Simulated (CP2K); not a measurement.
# SiH4 (SMILES [SiH4]) at Pade/SZV-MOLOPT-SR-GTH (core potential)

Aim: the energy change on altering one bond length of SiH4 at Pade/SZV-MOLOPT-SR-GTH (core potential), from 2 runs. 

The calculation is run with CP2K 2026.2.

2 further runs of the same task are left out: 2 that didn't finish.

## 1. The molecule

SiH4: 5 atoms, total charge 0, spin state singlet. SMILES: `[SiH4]`. Geometry: relaxed at PBE0-D4/def2-TZVP.

Bond lengths: Si1–H2 1.485 Å, Si1–H3 1.485 Å, Si1–H4 1.485 Å, Si1–H5 1.485 Å. Angles: H2–Si1–H3 109.5°, H2–Si1–H4 109.5°, H2–Si1–H5 109.5°, H3–Si1–H4 109.5°, H3–Si1–H5 109.5°, H4–Si1–H5 109.5°.

## 2. A single-point energy at Pade/SZV-MOLOPT-SR-GTH (core potential)

File molecule.inp:

```
&global
  project_name molecule
  run_type ENERGY
  print_level MEDIUM
&end global
&force_eval
  method Quickstep
  &dft
    basis_set_file_name BASIS_MOLOPT
    potential_file_name GTH_POTENTIALS
    # Quickstep
    &qs
      method GPW
      eps_default 1.0E-10
    &end qs
    &mgrid
      cutoff 400
      rel_cutoff 50
      ngrids 4
    &end mgrid
    # no periodic images
    &poisson
      periodic NONE
      poisson_solver MULTIPOLE
    &end poisson
    # self-consistent field
    &scf
      scf_guess ATOMIC
      eps_scf 1.0E-06
      max_scf 50
      &ot
        minimizer DIIS
        preconditioner FULL_ALL
      &end ot
      &outer_scf
        eps_scf 1.0E-06
        max_scf 8
      &end outer_scf
    &end scf
    # exchange and correlation
    &xc
      &xc_functional PADE
      &end xc_functional
    &end xc
    &print
      &moments
        periodic F
        reference COM
        max_moment 1
      &end moments
      &mo_cubes
        nlumo 3
        nhomo -1
        write_cube F
      &end mo_cubes
      &hirshfeld OFF
      &end hirshfeld
    &end print
  &end dft
  # atoms, cell and kinds
  &subsys
    # box in angstrom
    &cell
      abc 9.3 9.1 9.2
      periodic NONE
    &end cell
    &coord
      Si     0.000000     0.000000    -0.000100
      H      0.967600    -0.688400     0.890900
      H     -1.331000     0.044900     0.656000
      H     -0.105100    -0.740300    -1.282600
      H      0.468500     1.383800    -0.264200
    &end coord
    &topology
      &center_coordinates
      &end center_coordinates
    &end topology
    &kind Si
      basis_set SZV-MOLOPT-SR-GTH-q4
      potential GTH-PADE-q4
    &end kind
    &kind H
      basis_set SZV-MOLOPT-SR-GTH-q1
      potential GTH-PADE-q1
    &end kind
  &end subsys
&end force_eval
```

Run with:

```
$ OMP_NUM_THREADS=1 cp2k.psmp -i molecule.inp -o molecule.out
```

The program printed:

```text
CP2K| version string:                                       CP2K version 2026.2
 CP2K| Input file name                                              molecule.inp

 GLOBAL| Basis set file name                                        BASIS_MOLOPT
 GLOBAL| Potential file name                                      GTH_POTENTIALS
 GLOBAL| Coordinate file name                                      __STD_INPUT__
 GLOBAL| Method name                                                        CP2K
 GLOBAL| Project name                                                   molecule
 GLOBAL| Run type                                                         ENERGY
 GLOBAL| FFT library                                                       FFTW3
 GLOBAL| Diagonalization library                                       ScaLAPACK
 GLOBAL| Global print level                                               MEDIUM
 GLOBAL| Total number of message passing processes                             1
 GLOBAL| Number of threads for this process                                    1
 GLOBAL| CPU model name                                                  UNKNOWN

 CELL| Volume [angstrom^3]:                                           778.596000
 CELL| Vector a [angstrom]:       9.300     0.000     0.000   |a| =     9.300000
 CELL| Vector b [angstrom]:       0.000     9.100     0.000   |b| =     9.100000
 CELL| Vector c [angstrom]:       0.000     0.000     9.200   |c| =     9.200000
 CELL| Angle (b,c), alpha [degree]:                                    90.000000
 CELL| Angle (a,c), beta  [degree]:                                    90.000000
 CELL| Angle (a,b), gamma [degree]:                                    90.000000
 CELL| Numerically orthorhombic:                                             YES
 CELL| Periodicity                                                          NONE

 GENERATE|  Preliminary Number of Bonds generated:                             0
 GENERATE|  Achieved consistency in connectivity generation.

 PW_GRID| Information for grid number                                          1
 PW_GRID| Cutoff [a.u.]                                                     36.8
 PW_GRID| spherical cutoff:                                                   NO
 PW_GRID|   Bounds   1              0      49                Points:          50
 PW_GRID|   Bounds   2              0      49                Points:          50
 PW_GRID|   Bounds   3              0      49                Points:          50
 PW_GRID| Volume element (a.u.^3)  0.4203E-01     Volume (a.u.^3)      5254.2263
 PW_GRID| Grid span                                                    HALFSPACE

 DFT| Spin restricted Kohn-Sham (RKS) calculation                            RKS
 DFT| Multiplicity                                                             1
 DFT| Number of spin states                                                    1
 DFT| Charge                                                                   0
 DFT| Self-interaction correction (SIC)                                       NO
 DFT| Cutoffs: density                                              1.000000E-10
 DFT|          gradient                                             1.000000E-10
 DFT|          tau                                                  1.000000E-10
 DFT|          cutoff_smoothing_range                               0.000000E+00
 DFT| XC density smoothing                                                  NONE
 DFT| XC derivatives                                                          PW

 FUNCTIONAL| PADE:

 QS| Method:                                                                 GPW
 QS| Density plane wave grid type                        NON-SPHERICAL FULLSPACE
 QS| Number of grid levels:                                                    4
 QS| Density cutoff [a.u.]:                                                200.0
 QS| Multi grid cutoff [a.u.]: 1) grid level                               200.0
 QS|                           2) grid level                                66.7
 QS|                           3) grid level                                22.2
 QS|                           4) grid level                                 7.4
 QS| Grid level progression factor:                                          3.0
 QS| Relative density cutoff [a.u.]:                                        25.0
 QS| Interaction thresholds: eps_pgf_orb:                                1.0E-05
 QS|                         eps_filter_matrix:                          0.0E+00
 QS|                         eps_core_charge:                            1.0E-12
 QS|                         eps_rho_gspace:                             1.0E-10
 QS|                         eps_rho_rspace:                             1.0E-10
 QS|                         eps_gvg_rspace:                             1.0E-05
 QS|                         eps_ppl:                                    1.0E-02
 QS|                         eps_ppnl:                                   1.0E-07

 ATOMIC KIND INFORMATION

  1. Atomic kind: Si                                    Number of atoms:       1

     Orbital Basis Set                                      SZV-MOLOPT-SR-GTH-q4

       Number of orbital shell sets:                                           1
       Number of orbital shells:                                               2
       Number of primitive Cartesian functions:                                4
       Number of Cartesian basis functions:                                    4
       Number of spherical basis functions:                                    4
       Norm type:                                                              2

       Atomic covalent radius [Angstrom]:                                  1.110

       Atomic van der Waals radius [Angstrom]:                             2.100

     GTH Potential information for                                   GTH-PADE-q4
       Gaussian exponent of the core charge distribution:               2.582645
       Electronic configuration (s p d ...):                               2   2

  2. Atomic kind: H                                     Number of atoms:       4

     Orbital Basis Set                                      SZV-MOLOPT-SR-GTH-q1

       Number of orbital shell sets:                                           1
       Number of orbital shells:                                               1
       Number of primitive Cartesian functions:                                5
       Number of Cartesian basis functions:                                    1
       Number of spherical basis functions:                                    1
       Norm type:                                                              2

       Atomic covalent radius [Angstrom]:                                  0.320

       Atomic van der Waals radius [Angstrom]:                             1.090

     GTH Potential information for                                   GTH-PADE-q1
       Gaussian exponent of the core charge distribution:              12.500000
       Electronic configuration (s p d ...):                                   1

 MOLECULE KIND INFORMATION

 All atoms are their own molecule, skipping detailed information

 TOTAL NUMBERS AND MAXIMUM NUMBERS

  Total number of            - Atomic kinds:                                   2
                             - Atoms:                                          5
                             - Shell sets:                                     5
                             - Shells:                                         6
                             - Primitive Cartesian functions:                 24
                             - Cartesian basis functions:                      8
                             - Spherical basis functions:                      8

  Maximum angular momentum of- Orbital basis functions:                        1
                             - Local part of the GTH pseudopotential:          2
                             - Non-local part of the GTH pseudopotential:      2

 MODULE QUICKSTEP: ATOMIC COORDINATES IN ANGSTROM

   Atom Kind Element         X             Y             Z       Z(eff)     Mass
      1    1 Si   14      4.831700      4.228250      4.795750   4.0000  28.0855
      2    2 H     1      5.799300      3.539850      5.686750   1.0000   1.0079
      3    2 H     1      3.500700      4.273150      5.451850   1.0000   1.0079
      4    2 H     1      4.726600      3.487950      3.513250   1.0000   1.0079
      5    2 H     1      5.300200      5.612050      4.531650   1.0000   1.0079

 SCF PARAMETERS         Density guess:                                    ATOMIC
                        --------------------------------------------------------
                        max_scf:                                              50
                        max_scf_history:                                       0
                        max_diis:                                              4
                        --------------------------------------------------------
                        eps_scf:                                        1.00E-06
                        eps_scf_history:                                0.00E+00
                        eps_diis:                                       0.00E+00
                        eps_eigval:                                     1.00E-05
                        --------------------------------------------------------
                        level_shift [a.u.]:                             0.000000
                        --------------------------------------------------------
                        Outer loop SCF in use
                        No variables optimised in outer loop
                        eps_scf                                         1.00E-06
                        max_scf                                                8
                        No outer loop optimization
                        step_size                                       5.00E-01

 PW_GRID| Information for grid number                                          2
 PW_GRID| Cutoff [a.u.]                                                    200.0
 PW_GRID| spherical cutoff:                                                   NO
 PW_GRID|   Bounds   1            -60      59                Points:         120
 PW_GRID|   Bounds   2            -60      59                Points:         120
 PW_GRID|   Bounds   3            -60      59                Points:         120
 PW_GRID| Volume element (a.u.^3)  0.3041E-02     Volume (a.u.^3)      5254.2263
 PW_GRID| Grid span                                                    FULLSPACE
 [... coarser grids ...]

 POISSON| Solver                                             MULTIPOLE (Bloechl)
 POISSON| Periodicity                                                       NONE

 Extrapolation method: initial_guess

 Atomic guess: The first density matrix is obtained in terms of atomic orbitals
               and electronic configurations assigned to each atomic kind

 [... atomic calculations of the guess ...]

 Re-scaling the density matrix to get the right number of electrons
                  # Electrons              Trace(P)               Scaling factor
                            8                 8.000                        1.000

 Number of electrons:                                                          8
 Number of occupied orbitals:                                                  4
 Number of molecular orbitals:                                                 4

 Number of orbital functions:                                                  8
 Number of independent orbital functions:                                      8

 SCF WAVEFUNCTION OPTIMIZATION

  ----------------------------------- OT ---------------------------------------
  Minimizer      : DIIS                : direct inversion
                                         in the iterative subspace
                                         using   7 DIIS vectors
                                         safer DIIS on
  Preconditioner : FULL_ALL            : diagonalization, state selective
  Precond_solver : DEFAULT
  stepsize       :    0.15000000                  energy_gap     :    0.08000000
  eps_taylor     :   0.10000E-15                  max_taylor     :             4
  ----------------------------------- OT ---------------------------------------

  Step     Update method      Time    Convergence         Total energy    Change
  ------------------------------------------------------------------------------
  Decoupling Energy:                                               0.0001612032
     1 OT DIIS     0.15E+00    0.3     0.29769984        -5.9344971204 -5.93E+00
  Decoupling Energy:                                               0.0000358485
     2 OT DIIS     0.15E+00    0.3     0.07567134        -6.1694374907 -2.35E-01
  Decoupling Energy:                                              -0.0000011084
     3 OT DIIS     0.15E+00    0.3     0.02037949        -6.1853625034 -1.59E-02
  Decoupling Energy:                                               0.0000002120
     4 OT DIIS     0.15E+00    0.3     0.00449493        -6.1867559146 -1.39E-03
  Decoupling Energy:                                               0.0000006480
     5 OT DIIS     0.15E+00    0.3     0.00098851        -6.1868279777 -7.21E-05
  Decoupling Energy:                                               0.0000003872
     6 OT DIIS     0.15E+00    0.3     0.00041945        -6.1868296523 -1.67E-06
  Decoupling Energy:                                               0.0000004605
     7 OT DIIS     0.15E+00    0.3     0.00003590        -6.1868300281 -3.76E-07
  Decoupling Energy:                                               0.0000004607
     8 OT DIIS     0.15E+00    0.3     0.00000411        -6.1868300327 -4.53E-09
  Decoupling Energy:                                               0.0000004608
     9 OT DIIS     0.15E+00    0.3     0.00000093        -6.1868300327 -5.17E-11

  *** SCF run converged in     9 steps ***

  Electronic density on regular grids:         -7.9999999999        0.0000000001
  Core density on regular grids:                7.9999999990       -0.0000000010
  Total charge density on r-space grids:       -0.0000000009
  Total charge density g-space grids:          -0.0000000009

  Overlap energy of the core charge distribution:               0.00000003680045
  Self energy of the core charge distribution:                -15.89988826361859
  Core Hamiltonian energy:                                      4.11175733718401
  Hartree energy:                                               8.07409529040600
  Exchange-correlation energy:                                 -2.47279443347483

  Total energy:                                                -6.18683003270297

  outer SCF iter =    1 RMS gradient =   0.93E-06 energy =         -6.1868300327
  outer SCF loop converged in   1 iterations or    9 steps

 !-----------------------------------------------------------------------------!
                     Mulliken Population Analysis

 #  Atom  Element  Kind  Atomic population                           Net charge
       1     Si       1          4.332223                             -0.332223
       2     H        2          0.917167                              0.082833
       3     H        2          0.916881                              0.083119
       4     H        2          0.916937                              0.083063
       5     H        2          0.916792                              0.083208
 # Total charge                              8.000000                 -0.000000

 !-----------------------------------------------------------------------------!

 ELECTRIC/MAGNETIC MOMENTS
  Reference Point [Bohr]              9.13058976      7.99023452      9.06268375
  Charges
    Electronic=     -8.00000000    Core=     8.00000000    Total=    -0.00000000
  Dipoles are based on the traditional operator.
  Dipole moment [Debye]
    X= -0.1170965E-02 Y=  0.1802119E-02 Z= -0.1066068E-02  Total=      0.0023990

  Eigenvalues of the occupied subspace spin            1
 ---------------------------------------------
      -0.49557326     -0.30514758     -0.30510505     -0.30507748
 Fermi Energy [eV] :   -8.301580

  Using OT eigensolver for additional unoccupied orbitals spin            1
  Lowest Eigenvalues of the unoccupied subspace spin            1
 -----------------------------------------------------
 OT| Eigensolver reached convergence in 13 iterations
       0.22896208      0.22903004      0.22906930

 HOMO - LUMO gap [eV] :   14.531956

 ENERGY| Total FORCE_EVAL ( QS ) energy [hartree]             -6.186830032702967

 MEMORY| Estimated peak process memory [MiB]                                 684

 -------------------------------------------------------------------------------
 ----                             MULTIGRID INFO                            ----
 -------------------------------------------------------------------------------
 count for grid        1:            356          cutoff [a.u.]          200.00
 count for grid        2:            286          cutoff [a.u.]           66.67
 count for grid        3:            321          cutoff [a.u.]           22.22
 count for grid        4:             75          cutoff [a.u.]            7.41
 total gridlevel count  :           1038

 -------------------------------------------------------------------------------
 -                                                                             -
 -                                T I M I N G                                  -
 -                                                                             -
 -------------------------------------------------------------------------------
 SUBROUTINE                       CALLS  ASD         SELF TIME        TOTAL TIME
                                MAXIMUM       AVERAGE  MAXIMUM  AVERAGE  MAXIMUM
 CP2K                                 1  1.0    0.041    0.041    3.651    3.651
 qs_energies                          1  2.0    0.000    0.000    3.267    3.267
 scf_env_do_scf                       1  3.0    0.000    0.000    2.925    2.925
 scf_env_do_scf_inner_loop            9  4.0    0.001    0.001    2.665    2.665
 fft_wrap_pw1pw2                     96  9.2    0.001    0.001    2.097    2.097
 fft_wrap_pw1pw2_200                 39  9.9    0.035    0.035    1.957    1.957
 qs_ks_update_qs_env                 10  5.0    0.000    0.000    1.772    1.772
 rebuild_ks_matrix                    9  6.0    0.000    0.000    1.772    1.772
 qs_ks_build_kohn_sham_matrix         9  7.0    0.001    0.001    1.772    1.772
 qs_rho_update_rho_low               10  5.0    0.000    0.000    1.250    1.250
 calculate_rho_elec                  10  6.0    0.054    0.054    1.250    1.250
 fft3d_s                             97 11.1    1.195    1.195    1.203    1.203
 density_rs2pw                       10  7.0    0.000    0.000    1.127    1.127
 sum_up_and_integrate                 9  8.0    0.000    0.000    0.711    0.711
 integrate_v_rspace                   9  9.0    0.000    0.000    0.697    0.697
 -------------------------------------------------------------------------------

 -------------------------------------------------------------------------------
```

Wall time 3.9 s (1 thread of Arm Neoverse V1, shared host); peak memory 0.67 GiB.

(Continued in part 2 of 2.)
